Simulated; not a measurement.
System: 1T (CdI2-type) PbI2. Method: r²SCAN (plane waves, PAW).

Rigid layers of the crystal as relaxed at this level are moved apart or together:

```tsv
run	k mesh	layer repeat (Å)	energy against free layers (meV/Å²)	gap on the mesh (eV)
1	12×12×6	6.68	0.61	2.436
2	12×12×6	6.83	-1.00	2.519
3	12×12×6	6.98	-1.95	2.601
4	12×12×6	7.18	-2.53	2.703
5	12×12×6	7.48	-2.53	2.801
6	12×12×4	7.98	-1.73	2.861
7	12×12×4	8.98	-0.47	2.923
8	12×12×4	10.98	-0.01	2.950
```

The points at layer repeats of 7.18 and 7.48 Å are lowest and equal to the digits shown; the minimum lies between them.

Spin–orbit coupling is not included.

Note: the cell comes from a level without a dispersion term, which matters for the spacing of layers, chains or molecules.

The program is a code for electronic structure.
